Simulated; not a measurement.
# CH₆AlCl (built from SMILES Cl.[CH3][AlH2]): search for a transition state

Wanted: the transition state of a four-centre ligand exchange (form Al1–Cl6, C2–H5 and break Al1–C2, H5–Cl6). The guess is relaxed with those distances held, a saddle search follows, and vibrations and two downhill relaxations check it.

Method: PBE0-D4, def2-SVP first, then def2-TZVP; program: unnamed code, Gaussian basis.

152 further runs of the same task are left out: 152 set aside as unsound or not needed.

### Step 1. The starting structure

The guess: 9 atoms, charge 0, spin multiplicity 1.

Atoms are counted from 1 here; the program's logs count them from 0.

Bond lengths: Al1–C2 2.292 Å, Al1–H3 1.538 Å, Al1–H4 1.537 Å, Al1–H5 1.914 Å, Al1–Cl6 2.600 Å, C2–H7 1.095 Å, C2–H8 1.087 Å, C2–H9 1.096 Å. Angles: C2–Al1–H3 110.6°, C2–Al1–H4 114.7°, C2–Al1–H5 37.3°, C2–Al1–Cl6 80.0°, H3–Al1–H4 117.6°, H3–Al1–H5 120.9°, H3–Al1–Cl6 115.7°, H4–Al1–H5 121.3°, H4–Al1–Cl6 112.5°, H5–Al1–Cl6 42.7°, Al1–C2–H7 87.7°, Al1–C2–H8 156.7°, Al1–C2–H9 82.4°, H7–C2–H8 107.9°, H7–C2–H9 109.0°, H8–C2–H9 107.6°.

Coordinates:

```
Al   -1.1386    0.4121   -0.0739
C     1.1121   -0.0206   -0.0666
H    -1.6500    0.5964   -1.5123
H    -1.6000    1.4310    0.9809
H     0.1504   -0.9393    0.3466
Cl   -1.1515   -2.0271    0.8248
H     1.1095    0.1785   -1.1434
H     2.0230   -0.5638    0.1705
H     1.1452    0.9327    0.4733
```

Distances that are to change: Al1–Cl6 2.60 Å, C2–H5 1.39 Å, Al1–C2 2.29 Å, H5–Cl6 1.76 Å.

### Step 2. Relaxing the guess with the reacting distances held

hold/in.yaml reads:

```yaml
crystal:
  periodic: [false, false, false]
  atoms:
    - {symbol: Al, position_ang: [-1.138600, 0.412100, -0.073900]}
    - {symbol: C, position_ang: [1.112100, -0.020600, -0.066600]}
    - {symbol: H, position_ang: [-1.650000, 0.596400, -1.512300]}
    - {symbol: H, position_ang: [-1.600000, 1.431000, 0.980900]}
    - {symbol: H, position_ang: [0.150400, -0.939300, 0.346600]}
    - {symbol: Cl, position_ang: [-1.151500, -2.027100, 0.824800]}
    - {symbol: H, position_ang: [1.109500, 0.178500, -1.143400]}
    - {symbol: H, position_ang: [2.023000, -0.563800, 0.170500]}
    - {symbol: H, position_ang: [1.145200, 0.932700, 0.473300]}
basis:
  gaussian: {orbitals: def2-SVP}
hamiltonian: {xc: pbe0, dispersion: d4}
relax: {f_tol: 0.08, max_steps: 120, escape_saddle: false, constraints: [{distance: [0, 5]}, {distance: [1, 4]}, {distance: [0, 1]}, {distance: [4, 5]}]}
```

Run with:

```bash
$ dft run in.yaml --threads 2 --pin off --events-out ev --progress --plain --max-ram 4352MiB
```

After this run come: A starting Hessian; Saddle search in the small basis; Saddle search in triple zeta; Vibrations at the point found; Relaxing after a step of 0.30 Å one way along the mode; Relaxing after a step of 0.30 Å the other way along the mode.

Before running it: what results should come out? Wanted: imaginary mode; barrier from the start side; barrier from the end side; energy of the step; pairs that change; zero-point energy at the saddle.

As calculated:

| quantity | value |
| --- | --- |
| imaginary mode | 484i cm⁻¹ |
| barrier from the start side | 3.9 kcal/mol |
| barrier from the end side | 42.2 kcal/mol |
| energy of the step | -38.3 kcal/mol |
| pairs that change | Al1–Cl6 tightened, C2–H5 formed, Al1–C2 broken, H5–Cl6 broken |
| zero-point energy at the saddle | 1.529 eV |

**Reading.** The point has a single imaginary mode (484i cm⁻¹), as a transition state must. The two relaxations end on the structures that were planned. At PBE0-D4/def2-TZVP the electronic barrier is 3.9 kcal/mol, about 7 kT at 298 K, and the step runs 38.3 kcal/mol downhill. A step off the saddle overshot and began above it in energy, so the link to its end is likely but not proven.

Timing: 160 of the runs behind this (inputs of 2 to 9 atoms) took 0.1 to 96 s of wall time each (median 1.8 s), on 2 threads of Arm Neoverse V1. For example: PBE0-D4/def2-SVP (5 runs, 9 atoms), 1.1 to 53 s each; PBE0-D4/def2-TZVPP (7 runs, 2 to 9 atoms), 0.25 to 3.1 s each; PBE0-D4/def2-TZVP relaxation (4 runs, 2 to 7 atoms), 0.8 to 6.5 s each; PBE0-D4/def2-TZVP vibrational analysis (7 runs, 2 to 9 atoms), 1.8 to 96 s each; PBE0-D4/def2-TZVP (2 runs, 9 atoms), 32 to 84 s each. This isn't a like-for-like benchmark. The hosts were shared with other jobs. The program was a development build.
